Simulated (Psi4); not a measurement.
# MP2/cc-pVTZ run of N2H4 (hydrazine)

What is the energy change on altering one bond length of N2H4 (hydrazine) at MP2/cc-pVTZ? 

Program for the calculation: Psi4 1.11.

1 further run of the same task is left out (set aside as unsound or not needed).

## (1) The structure to begin with

N2H4: 6 atoms, total charge 0, spin state singlet. As SMILES, `NN`. The coordinates come from a PBE0-D4/def2-TZVP relaxation. This is one conformer, not always the lowest.

Bond lengths: N1–N2 1.415 Å, N1–H3 1.014 Å, N1–H4 1.011 Å, N2–H5 1.014 Å, N2–H6 1.011 Å. Angles: N1–N2–H5 112.7°, N1–N2–H6 108.2°, N2–N1–H3 112.7°, N2–N1–H4 108.2°, H5–N2–H6 108.3°, H3–N1–H4 108.3°.

## (2) The energy at MP2/cc-pVTZ

Contents of input.inp:

```
memory 1600 mb

molecule molecule1 {
  N     -0.135100    -0.701700     0.195900
  N      0.447300     0.583800     0.089900
  H     -1.076200    -0.737600    -0.180500
  H      0.438700    -1.352200    -0.322700
  H      0.103900     1.104700    -0.709700
  H      0.221500     1.102900     0.927100
  symmetry c1
}

set puream true
set e_convergence 1e-09
set d_convergence 1e-08
set scf_type pk
set num_frozen_docc 2
set mp2_type conv

e, wfn = energy("mp2/cc-pVTZ", return_wfn=True)
```

Launch:

```
$ psi4 input.inp input.out -n 1
```

input.out, shortened:

```text
[...]
  Running in c1 symmetry.
[...]
  Nuclear repulsion =   41.833711016275608
[...]
  Multiplicity = 1
[...]
  Nalpha       = 9
  Nbeta        = 9
[...]
    Number of basis functions: 116
[...]
   @RHF iter   1:  -111.13808179086118   -4.99758e-01   3.57890e-03 ADIIS/DIIS
[...]
   @RHF iter  10:  -111.22455466636232   -2.82085e-11   9.06693e-09 DIIS
[...]
    Orbital Energies [Eh]
    ---------------------
    Doubly Occupied:
       1A    -15.561757     2A    -15.561272     3A     -1.255454
       4A     -1.003780     5A     -0.675353     6A     -0.665278
       7A     -0.608485     8A     -0.409034     9A     -0.403933
[...]
  @RHF Final Energy:  -111.22455466636232
   => Energetics <=
    Nuclear Repulsion Energy =             41.8337110162756076
    One-Electron Energy =                -233.8278392408691388
    Two-Electron Energy =                  80.7695735582312153
    Total Energy =                       -111.2245546663623230
[...]
 Multipole Moments:
 ------------------------------------------------------------------------------------
     Multipole            Electronic (a.u.)      Nuclear  (a.u.)        Total (a.u.)
 ------------------------------------------------------------------------------------
 L = 1.  Multiply by 2.5417464519 to convert [e a0] to [Debye]
 Dipole X            :          0.2170149           -0.7676393           -0.5506245
 Dipole Y            :         -0.0819352            0.2898422            0.2079070
 Dipole Z            :          0.1986795           -0.7028019           -0.5041224
 Magnitude           :                                                    0.7749529
[...]
	SCS-MP2 Total Energy (a.u.)        :  -111.66267992643419
	SOS-MP2 Total Energy (a.u.)        :  -111.62847192361700
	SCSN-MP2 Total Energy (a.u.)       :  -111.40517292123714
[...]
	SOS-PI-MP2 Total Energy (a.u.)     :  -111.69579146649278
[...]
	MP2 Total Energy (a.u.)            :  -111.66377638919282
[...]
```

It took 21 s on 1 thread of Intel Xeon Platinum 8259CL at 2.50GHz (Skylake/Cascade Lake), shared host; peak memory 0.92 GiB.

## (3) The distorted shape at the same level

Contents of calc.in:

```
memory 1.6 GB

molecule {
  0 1
  N     -0.307240    -0.506550     0.351480
  N      0.275160     0.778950     0.245480
  H     -1.248340    -0.542450    -0.024920
  H      0.438700    -1.352200    -0.322700
  H     -0.068240     1.299850    -0.554120
  H      0.049360     1.298050     1.082680
  units angstrom
  symmetry c1
}

set globals {
  basis           cc-pVTZ
  puream          true
  e_convergence   1e-09
  d_convergence   1e-08
  scf_type        pk
  num_frozen_docc 2
  mp2_type        conv
}

energy('mp2')
print_variables()
```

Launch:

```
$ psi4 calc.in calc.out -n 1
```

calc.out, shortened:

```text
[...]
  Running in c1 symmetry.
[...]
  Nuclear repulsion =   40.716095706966804
[...]
  Multiplicity = 1
[...]
  Nalpha       = 9
  Nbeta        = 9
[...]
    Number of basis functions: 116
[...]
   @RHF iter   1:  -111.07935446384563   -6.21384e-01   3.59534e-03 DIIS/ADIIS
[...]
   @RHF iter  12:  -111.17430151008220   -4.24905e-12   3.77488e-09 DIIS
[...]
    Orbital Energies [Eh]
    ---------------------
    Doubly Occupied:
       1A    -15.591327     2A    -15.565032     3A     -1.246472
       4A     -0.979028     5A     -0.676861     6A     -0.647524
       7A     -0.562475     8A     -0.409576     9A     -0.393277
[...]
  @RHF Final Energy:  -111.17430151008220
   => Energetics <=
    Nuclear Repulsion Energy =             40.7160957069668044
    One-Electron Energy =                -231.6376494854519024
    Two-Electron Energy =                  79.7472522684029030
    Total Energy =                       -111.1743015100822021
[...]
 Multipole Moments:
 ------------------------------------------------------------------------------------
     Multipole            Electronic (a.u.)      Nuclear  (a.u.)        Total (a.u.)
 ------------------------------------------------------------------------------------
 L = 1.  Multiply by 2.5417464519 to convert [e a0] to [Debye]
 Dipole X            :          0.0749559           -0.6265380           -0.5515820
 Dipole Y            :          0.1331313            0.1298798            0.2630112
 Dipole Z            :          0.3410132           -0.8303292           -0.4893159
 Magnitude           :                                                    0.7828459
[...]
	SCS-MP2 Total Energy (a.u.)        :  -111.62028664448198
	SOS-MP2 Total Energy (a.u.)        :  -111.58570291584255
	SCSN-MP2 Total Energy (a.u.)       :  -111.35690359729843
[...]
	SOS-PI-MP2 Total Energy (a.u.)     :  -111.65426981680260
[...]
	MP2 Total Energy (a.u.)            :  -111.62088720080079
[...]
```

Wall time 17 s (1 thread of Intel Xeon Platinum 8259CL at 2.50GHz (Skylake/Cascade Lake), shared host); peak memory 0.92 GiB.

## (4) Outcome

Level: MP2/cc-pVTZ, 2 core orbitals frozen.

| quantity | value |
| --- | --- |
| first shape: total energy | -111.66378 Eh |
| first shape: HOMO energy (Hartree–Fock orbitals) | -10.99 eV |
| first shape: LUMO energy (Hartree–Fock orbitals) | 3.85 eV |
| first shape: HOMO–LUMO gap (Hartree–Fock orbitals) | 14.84 eV |
| first shape: correlation energy (2 core orbitals frozen) | -439.2 mEh |
| distorted shape: total energy | -111.62089 Eh |
| distorted shape: HOMO energy (Hartree–Fock orbitals) | -10.70 eV |
| distorted shape: LUMO energy (Hartree–Fock orbitals) | 3.58 eV |
| distorted shape: HOMO–LUMO gap (Hartree–Fock orbitals) | 14.28 eV |
| distorted shape: correlation energy (2 core orbitals frozen) | -446.6 mEh |
| energy change with the N1–H4 bond stretched from 1.011 to 1.314 Å | 1.167 eV |

In words: With the N1–H4 bond stretched from 1.011 to 1.314 Å the energy rises by 1.17 eV (113 kJ/mol). The first shape isn't relaxed at this level, so the change isn't measured from a minimum.
